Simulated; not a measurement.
# A relaxation, step by step

C2OS2 (SMILES [C-]#[O+].S=C=S), closed shell, PBE0-D4/def2-TZVP. Settings:

```yaml
hamiltonian: {xc: pbe0, dispersion: d4}
relax: {f_tol: 0.005, max_steps: 200}
```

Start (the SMILES describes the start alone):

```json
{"atom": "C1", "x (Å)": "-0.3178", "y (Å)": "0.4875", "z (Å)": "-2.1329"}
{"atom": "O2", "x (Å)": "0.2410", "y (Å)": "-0.4978", "z (Å)": "-1.9841"}
{"atom": "S3", "x (Å)": "0.8261", "y (Å)": "-1.3441", "z (Å)": "1.4500"}
{"atom": "C4", "x (Å)": "0.0257", "y (Å)": "0.0035", "z (Å)": "1.3807"}
{"atom": "S5", "x (Å)": "-0.7748", "y (Å)": "1.3509", "z (Å)": "1.2864"}
```

| step | energy less the last (meV) | largest force component (eV/Å) |
| --- | --- | --- |
| 1 | 49.2 | 1.896 |
| 2 | 6.5 | 0.450 |
| 3 | 1.0 | 0.341 |
| 4 | 0.1 | 0.030 |
| 5 | 0.1 | 0.045 |
| 6 | 0.0 | 0.001 |
| 7 | 0.0 | 0.002 |

Step 4, positions (Å) and forces (eV/Å):

```csv
atom,x,y,z,Fx,Fy,Fz
C1,-0.321,0.477,-2.243,-0.018,0.030,-0.001
O2,0.237,-0.483,-2.073,0.018,-0.030,0.003
S3,0.815,-1.328,1.521,0.004,-0.007,-0.006
C4,0.028,0.002,1.441,-0.006,0.010,0.014
S5,-0.760,1.332,1.353,0.002,-0.003,-0.010
```

Step 5, positions (Å) and forces (eV/Å):

```json
{"atom": "C1", "x": "-0.322", "y": "0.479", "z": "-2.238", "Fx": "-0.027", "Fy": "0.045", "Fz": "-0.005"}
{"atom": "O2", "x": "0.236", "y": "-0.481", "z": "-2.075", "Fx": "0.027", "Fy": "-0.045", "Fz": "0.006"}
{"atom": "S3", "x": "0.816", "y": "-1.329", "z": "1.526", "Fx": "0.006", "Fy": "-0.010", "Fz": "-0.006"}
{"atom": "C4", "x": "0.029", "y": "0.000", "z": "1.440", "Fx": "-0.004", "Fy": "0.007", "Fz": "0.013"}
{"atom": "S5", "x": "-0.759", "y": "1.330", "z": "1.346", "Fx": "-0.002", "Fy": "0.003", "Fz": "-0.008"}
```

Step 6, positions (Å) and forces (eV/Å):

| atom | x | y | z | Fx | Fy | Fz |
| --- | --- | --- | --- | --- | --- | --- |
| C1 | -0.324 | 0.480 | -2.228 | 0.000 | 0.000 | 0.001 |
| O2 | 0.239 | -0.481 | -2.080 | 0.000 | 0.000 | 0.000 |
| S3 | 0.815 | -1.329 | 1.526 | 0.000 | -0.001 | 0.000 |
| C4 | 0.029 | 0.001 | 1.440 | 0.000 | 0.001 | 0.000 |
| S5 | -0.758 | 1.331 | 1.341 | 0.000 | 0.000 | 0.000 |

Last step (7):

```
5
angstrom
C -0.3257 0.4797 -2.2225
O 0.2399 -0.4809 -2.0815
S 0.8151 -1.3295 1.5273
C 0.0287 0.0004 1.4393
S -0.7579 1.3304 1.3375
```

Hardware: 4 CPU threads of an Intel Xeon Platinum 8488C, shared host. Wall time about 9.5 s.
